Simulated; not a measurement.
System: black phosphorus. Method: PBE0-D3(BJ) (PAW).

The cell is the one relaxed with PBE-D3(BJ): a = 3.3228 Å, b = 10.1924 Å, c = 4.1593 Å, α = 90.00°, β = 90.00°, γ = 90.00°.

Task: What does this level give for the interlayer binding energy?

Result: 
* **interlayer binding energy**: 44.5 meV/Å²

Computed values are for the static lattice.

Computing time: very roughly 23 core-minutes.
